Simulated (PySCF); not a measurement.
## Structure from NMR data

Molecular formula: C$_{5}$H$_{5}$F. Simulated spectra:

¹H NMR (500 MHz, computed): δ 5.19 (m, 1H), 5.01 (m, 1H), 2.21 (s, 3H).

¹³C{¹H} NMR (computed): δ 158.0, 106.4, 98.9, 78.9, 5.3.

PySCF calculation with structure optimised with GFN2-xTB and GIAO PBE0/pcSseg-1 shieldings; one conformer, isolated molecule, rapidly exchanging positions averaged, non-relativistic.

Chemical shifts δ = σref − σ; TMS for ¹H and ¹³C, all at this level.

Task: Choose the structure that fits.
A. C=C=C/C=C/F
B. CC(F)=C1C=C1
C. C=C(F)C#CC
D. FC1=CCC=C1

Result: C. 

The formula gives 3 degrees of unsaturation (no ring in the answer). 5 carbon signals for 5 carbons: no two carbons are equivalent. Carbon types of the structure: 3 × C, 1 × CH2, 1 × CH3, which accounts for all hydrogens. δC 158.0: fully substituted alkene carbon; an sp2 carbon of a C=C bond. δC 106.4: terminal =CH2 carbon; an sp2 carbon of a C=C bond. δC 98.9, 78.9: alkyne carbon; the triple bond shields along its axis, which puts it between sp3 and sp2 carbons. δC 5.3: propargylic methyl carbon; aliphatic region, no heteroatom directly attached. δH 5.19, 5.01: hydrogen on a terminal =CH2 carbon; a vinylic proton, deshielded by the sp2 carbon and the C=C anisotropy.

The others: CC(F)=C1C=C1 has carbons computed at 138.5, 135.1, 131.1, 97.1, 20.2, with a different DEPT pattern; C=C=C/C=C/F would give 4 signals for carbon-bound and other non-exchanging H, not 3; FC1=CCC=C1 would give 4 signals for carbon-bound and other non-exchanging H, not 3.

Splittings by ¹⁹F in the carbon and heteronuclear signals aren't shown, as no couplings were computed. Shifts are as computed. Against solution values, carbons near 30 ppm lie about +3 ppm off and those near 130 ppm about +5 ppm (rms about the fit 2.1 ppm; single classes can miss by 10 ppm). Of 1328 compounds with measured shifts, 309 miss one by over three times the rms of a fit or turn the order of signals round; such compounds aren't used in these exercises. Signals without a measured value on file couldn't be tested in this way; 1H shifts scatter by 0.2 ppm about their fit, and single ones miss by 0.5 ppm. Multiplicities follow the n + 1 count of equivalent neighbours, as no J values were calculated; m marks all less simple cases, F and P coupling included.

Cost: 4 timed runs behind this (PBE0/pcSseg-1 NMR shielding; inputs of 11 atoms) took 8.9 to 13 s of wall time each, on one thread of Arm Neoverse V1 or Intel Xeon Platinum 8488C (where recorded). Some hosts were shared, so the times are rough.
